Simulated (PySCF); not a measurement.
Isomers C₆H₁₀:

A. SMILES C1=CCCCC1
B. `C(=C/CC=C)/C`
C. SMILES C=C=CCCC

Spectrum 1. ¹³C{¹H} NMR (computed): δ 220.6 (C), 96.7 (CH), 77.4 (CH2), 38.2 (CH2), 30.1 (CH2), 17.2 (CH3).

Spectrum 2. ¹³C{¹H} NMR (computed): δ 135.0 (CH), 29.7 (CH2), 26.4 (CH2).

Spectrum 3. ¹³C{¹H} NMR (computed): δ 146.6 (CH), 135.8 (CH), 132.3 (CH), 121.1 (CH2), 38.3 (CH2), 15.9 (CH3).

A single conformation, equivalent nuclei averaged, non-relativistic Hamiltonian, in vacuum. Geometry from GFN2-xTB; σ from GIAO-PBE0/pcSseg-1; couplings computed with B3LYP/pcJ-1 (spin–dipole term left out of most H,H and C,H couplings); PySCF 2.14.0 with density-fitted response routines.

Chemical shifts δ = σref − σ; TMS for ¹³C (σref 186.93), all at this level. Shifts are as computed. Against solution values, carbons near 30 ppm lie about +3 ppm off and those near 130 ppm about +5 ppm. Of 1211 compounds with measured shifts, 218 miss one by over three times the rms of a fit or turn the order of signals round; such compounds aren't used in these exercises.

Q: Which spectrum belongs to which compound?

A: 1–C, 2–A, 3–B.

- Spectrum 1 (C): 6 ¹³C signals; δC 220.6 is a central carbon of an allene; δC 38.2 is an allylic sp3 CH2.
- Spectrum 2 (A): 3 ¹³C signals; δC 135.0 is an alkene CH; δC 29.7 is an allylic sp3 CH2.
- Spectrum 3 (B): 6 ¹³C signals; δC 146.6 is an alkene CH; δC 135.8 is an alkene CH.

Wall time of the runs with 16 atoms in the input: PBE0/pcSseg-1 NMR shielding (3 runs), 13 to 46 s each; B3LYP/pcJ-1 indirect spin-spin coupling, 44 s. They ran on one thread of Intel Xeon at 2.7 GHz (where recorded). The times give a sense of scale, and aren't a controlled comparison. Some hosts were shared with other jobs, which can slow a run.
